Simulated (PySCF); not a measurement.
Lewis adducts of Ga(CH3)3. Gas-phase values, no solvent. One relaxed conformer stands for each flexible species; it need not be the lowest. Strings in code marks are SMILES.

The four lowest singlet excitations (Tamm–Dancoff). The numbers are results of B3LYP-D3(BJ)/def2-TZVP // PBE0-D3(BJ)/def2-SVP in PySCF, not measurements. B3LYP has the VWN-RPA correlation part, as in Gaussian. Excitations are Tamm–Dancoff values on a coarser integration grid. The basis has no diffuse functions, so Rydberg states are missing or too high.

| state | energy (eV) | wavelength (nm) | oscillator strength |
|---|---|---|---|
| S1 | 5.62 | 221 | 0.013 |
| S2 | 5.70 | 217 | 0.014 |
| S3 | 6.41 | 193 | 0.064 |
| S4 | 6.52 | 190 | 0.064 |

Which member gives these states?
A) [Ga(CH3)3(pyridine)]
B) [Ga(CH3)3(N(CH3)3)]
C) [Ga(CH3)3(CH3OH)]
D) `CN(C)C`

C, [Ga(CH3)3(CH3OH)]
